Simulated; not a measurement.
Related cells compared by their volume per atom.

Cell A: SiC (3C, zinc blende, F-43m), 2 atoms in the cell, k-point mesh 14×14×14 on the run's own vectors.
```xyz
2
Lattice="0.0000 2.1898 2.1898 2.1898 0.0000 2.1898 2.1898 2.1898 0.0000" Properties=species:S:1:pos:R:3 pbc="T T T"
Si     3.2848     3.2848     3.2848
C      0.0000     0.0000     0.0000
```

Cell B: SiC (flat layers stacked as in hexagonal BN, P6₃/mmc), 4 atoms in the cell; this is a hypothetical structure, not one of the known hexagonal polytypes of SiC, k-point mesh 12×12×8 on the run's own vectors.
```yaml
crystal:
  lattice:
    - [3.16351, 0.00000, 0.00000]
    - [-1.58175, 2.73968, 0.00000]
    - [0.00000, 0.00000, 4.88456]
  atoms:
    - { symbol: Si, position: [0.33333, 0.66667, 0.25000] }
    - { symbol: C, position: [0.33333, 0.66667, 0.75000] }
    - { symbol: Si, position: [0.66667, 0.33333, 0.75000] }
    - { symbol: C, position: [0.66667, 0.33333, 0.25000] }
```

Cell C: SiC (rock salt, Fm-3m), 2 atoms in the cell; this is a structure built by hand that this text hasn't matched to a measured one, k-point mesh 14×14×14 on the run's own vectors.
```xyz
2
Lattice="0.0000 2.0276 2.0276 2.0276 0.0000 2.0276 2.0276 2.0276 0.0000" Properties=species:S:1:pos:R:3 pbc="T T T"
Si     0.0000     0.0000     0.0000
C      2.0276     2.0276     2.0276
```

Plane-wave PAW calculations with the program, its PAW set soft_1. Each column's cells are at rest at that level. Cells are local rest points, mostly with their start's symmetry. The meshes named are those of the closing points.

Values (Å³):

| system | PBE | r2SCAN (own geometry) |
|---|---|---|
| A | 10.50 | 10.33 |
| B | 10.58 | 10.51 |
| C | 8.34 | 8.17 |

With PBE the value is lowest for C and highest for B. With r2SCAN (own geometry) the value is lowest for C and highest for B.
